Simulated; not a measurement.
Counterpoise correction, worked out

The pair of C2H6 (SMILES CC, atoms 1–8) and N2 (SMILES N#N, atoms 9–10), both closed shells, in one local arrangement (a lower one may exist), relaxed at PBE0-D4/def2-TZVP:

C1  (-0.371, -0.726, -0.526)
C2  (0.208, 0.610, -0.955)
H3  (0.350, -1.306, 0.056)
H4  (-1.262, -0.595, 0.093)
H5  (-0.657, -1.332, -1.389)
H6  (-0.513, 1.187, -1.540)
H7  (1.101, 0.478, -1.571)
H8  (0.491, 1.220, -0.094)
N9  (0.682, -0.178, 3.015)
N10  (-0.029, 0.641, 2.912)
(Å)

Computed with an electronic-structure code (basis: def2-TZVPPD); correlated methods freeze the cores.

CCSD(T) total energies in eV:

| system | geometry | basis functions | energy |
| --- | --- | --- | --- |
| pair | pair | all | -5144.49875 |
| C2H6 | as in the pair | all (partner as ghosts) | -2168.12209 |
| N2 | as in the pair | all (partner as ghosts) | -2976.35318 |
| C2H6 | as in the pair | its own | -2168.11941 |
| N2 | as in the pair | its own | -2976.34366 |
| C2H6 | free (PBE0-D4 minimum) | its own | -2168.11945 |
| N2 | free (PBE0-D4 minimum) | its own | -2976.34366 |

Task: Work out the interaction energy with and without the counterpoise correction, the superposition error, and the binding energy from the relaxed fragments.

Result: Without correction: -5144.49875 − (-2168.11941) − (-2976.34366) = -0.03568 eV.
With correction (each fragment in the whole basis): -5144.49875 − (-2168.12209) − (-2976.35318) = -0.02348 eV = -0.54 kcal/mol.
The superposition error is the difference, 0.01220 eV, 34 % of the uncorrected value: each fragment borrows its partner's functions.
Deformation from the free shapes: 0.00004 eV for C2H6 and 0.00000 eV for N2.
Binding energy from relaxed fragments: -0.02348 + 0.00004 + 0.00000 = -0.02344 eV = -0.54 kcal/mol (electronic, without zero-point energy; negative means bound). For comparison, the corrected interaction energy by CCSD(T) at an estimated basis limit (MP2 extrapolated from triple and quadruple zeta, plus CCSD(T) − MP2 in triple zeta) is -0.027 eV; triple zeta with the correction binds less.

No T1 diagnostic of these runs exceeds 0.014.

For scale, one of the runs: CCSD(T)/def2-TZVPPD, 250 basis functions, launched by `dft run in.yaml --threads 4 --pin off --events-out ev --progress --plain --max-ram 9574MiB`. Hardware: 4 CPU threads of an Intel Xeon Platinum 8488C, shared host. Wall time 48 s; peak host memory 5.6 GiB.
